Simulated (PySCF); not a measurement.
**[AlH4]− (SMILES [AlH4-]) at wB97X-V/STO-3G**

What is the vertical singlet–triplet gap of [AlH4]− at wB97X-V/STO-3G? Input form: a Python script.

The results are computed with PySCF 2.14.0.

11 further runs of the same task are left out: 11 set aside as unsound or not needed.

## Step 1: The system as given

The species is [AlH4]− (5 atoms), meant as a singlet with charge -1. As SMILES, `[AlH4-]`. The shape comes from GFN2-xTB, which is rough for such elements, and wasn't checked as a minimum.

Bond lengths: Al1–H2 1.628 Å, Al1–H3 1.628 Å, Al1–H4 1.628 Å, Al1–H5 1.627 Å. Angles: H2–Al1–H3 109.4°, H2–Al1–H4 109.5°, H2–Al1–H5 109.4°, H3–Al1–H4 109.5°, H3–Al1–H5 109.4°, H4–Al1–H5 109.6°.

## Step 2: A single-point energy at wB97X-V/STO-3G

The input, geometry.xyz:

```xyz
5

Al    -0.000020     0.000060    -0.001080
H      1.443510    -0.504270     0.556410
H     -1.182970    -0.604500     0.939130
H     -0.203840    -0.517130    -1.530710
H     -0.056670     1.625850     0.036250
```

The input, input.py:

```python
from pyscf import gto, dft

mol = gto.Mole()
mol.atom = 'geometry.xyz'
mol.charge = -1
mol.max_memory = 1860
mol.spin = 0
mol.verbose = 3
mol.basis = 'sto-3g'
mol.build()

ks = dft.RKS(mol, xc='wb97x-v')
ks.grids.level = 5
ks.conv_tol = 1e-10
ks.nlcgrids.level = 1
ks.kernel()
if not ks.converged:
    ks = ks.newton().run(ks.mo_coeff, ks.mo_occ)

e_final = ks.e_tot
print('E(%s) = %.9f' % ('WB97X-V', e_final))
```

Started as:

```
$ OMP_NUM_THREADS=1 python input.py
```

Log:

```text
converged SCF energy = -241.706004724891
E(WB97X-V) = -241.706004725
```

Run time: 8.7 s. Hardware: 1 thread of Arm Neoverse V1, shared host; peak memory 0.17 GiB.

## Step 3: The triplet

The input, run.py:

```python
from pyscf import gto, dft

mol = gto.Mole()
mol.atom = '''
Al    -0.000038     0.000113    -0.002041
H      2.727839    -0.952932     1.051463
H     -2.235489    -1.142339     1.774698
H     -0.385202    -0.977234    -2.892623
H     -0.107091     3.072411     0.068503
'''
mol.unit = 'bohr'
mol.verbose = 3
mol.max_memory = 1860
mol.spin = 2
mol.charge = -1
mol.basis = 'sto-3g'
mol.build()

mf = dft.UKS(mol)
mf.xc = 'wb97x-v'
mf.nlcgrids.level = 1
mf.conv_tol = 1e-10
mf.grids.level = 5
mf.kernel()
if not mf.converged:
    mf = mf.newton().run(mf.mo_coeff, mf.mo_occ)

e_tot = mf.e_tot
print(f'total energy: {e_tot:.8f} hartree')
```

Started as:

```
$ OMP_NUM_THREADS=1 python run.py
```

Log:

```text
WARN: HOMO 0.269925069895573 >= LUMO -0.305732960679098

WARN: HOMO 0.454508828381431 >= LUMO 0.211956586053329

WARN: HOMO 0.453635779753087 >= LUMO 0.255713193019513

WARN: HOMO 0.447780586983944 >= LUMO 0.263519951285787

WARN: HOMO 0.448163005381201 >= LUMO 0.268075131565354

WARN: HOMO 0.448844511133041 >= LUMO 0.269468581862021

WARN: HOMO 0.448583094347088 >= LUMO 0.269772743106877

WARN: HOMO 0.449051374274658 >= LUMO 0.269792881766262

WARN: HOMO 0.448803945465486 >= LUMO 0.270060766829317

WARN: HOMO 0.450660162461434 >= LUMO 0.268075670099927

WARN: HOMO 0.449096251617487 >= LUMO 0.269475391548069

WARN: HOMO 0.448726773367176 >= LUMO 0.270730011920146

WARN: HOMO 0.448844834961151 >= LUMO 0.270221855261611

WARN: HOMO 0.449150961778289 >= LUMO 0.269632458076722

WARN: HOMO 0.449164774527531 >= LUMO 0.269623090103418

WARN: HOMO 0.449155068444141 >= LUMO 0.269655786866171

WARN: HOMO 0.449153916649626 >= LUMO 0.269646899774424

WARN: HOMO 0.449154344588774 >= LUMO 0.269645668844809

WARN: HOMO 0.449154671092423 >= LUMO 0.269644795388478

converged SCF energy = -241.242330118662  <S^2> = 2.0020647  2S+1 = 3.0013762
total energy: -241.24233012 hartree
```

Run time: 23 s. Hardware: 1 thread of Arm Neoverse V1, shared host; peak memory 0.18 GiB.

## Step 4: What came out

At wB97X-V/STO-3G:

| quantity | value |
| --- | --- |
| singlet: total energy | -241.70600 Eh |
| singlet: HOMO energy | -0.33 eV |
| singlet: LUMO energy | 19.82 eV |
| singlet: HOMO–LUMO gap (to an unbound level, set by the basis) | 20.14 eV |
| triplet: total energy | -241.24233 Eh |
| triplet: HOMO energy (highest over α and β) | 12.22 eV |
| triplet: ⟨S²⟩ | 2.002 |
| vertical energy of the triplet above the singlet | 12.617 eV |

What this shows: At this shape the triplet lies 12.62 eV (1217 kJ/mol) above the singlet. For an anion a state so high probably lies above electron detachment. In a minimal basis such a difference can be off by several eV, whatever the method. The HOMO (triplet) lies at positive energy, 12.22 eV; only total energies tell whether the electron is bound.
